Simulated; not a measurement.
How far a parabola holds: energy against volume of antifluorite Na2Se

System: antifluorite Na2Se. Method: PBE (plane waves, PAW). Settings: plane-wave cutoff 520 eV, 8×8×8 k mesh, Fermi–Dirac smearing 0.01 eV, scalar-relativistic PAW data made under PBE. The cell has no free parameter but its volume, all volumes share cutoff and mesh, and the runs aren't spin-polarised. Energies are free energies at the run's smearing, counted from the lowest row; static lattice.

```
V (Å³/atom)  E (meV/atom)
-----------  ------------
25.167                  ?
25.702               3.44
26.238               0.83
26.773               0.00
27.308               0.77
27.844               2.98
```

Taking a parabola for E over the 5 complete rows: With u = V - 26.8, the rows have u = -1.0980, -0.5620, -0.0270, 0.5080, 1.0440. Least squares gives E = -0.004 - 0.0319·u + 2.7990·u². Residuals (row less fit): 0.034, -0.068, 0.001, 0.068, -0.033; standard error 0.076 (degrees of freedom: 2). The fitted curve has its minimum at V = 26.8, where E = 0.00. Its curvature is d²E/dV² = 2 × 2.7990 meV/Å⁶, so B = V0·d²E/dV² × 0.1602 = 24.0 GPa.

What does the fit predict for E at V = 25.167, and how far is the calculated value from it?

u = -1.6330, so E = -0.004 - 0.0319 × (-1.6330) + 2.7990 × (-1.6330)² = 7.512 meV/atom. The calculation gives 8.02 meV/atom, 0.508 meV/atom above the prediction (6.3 % of the range of E in the table). The row lies outside the fitted rows, so this is an extrapolation. From the scatter of the fitted rows alone, a prediction at this place has a standard error of 0.180 meV/atom, so the miss is 2.8 times that.

The residuals are curvature that a parabola lacks, not noise. A solid that stiffens under compression and softens on expansion lies above the parabola at the compressed end and under it at the expanded end, as this row does. A third-order Birch-Murnaghan fit to the whole scan has B0 = 23.9 GPa. Only scans are tabulated whose curvature falls smoothly with volume, and where the parabola meets the shown rows within 5 % of their range and misses the end by 0.1 meV or more.
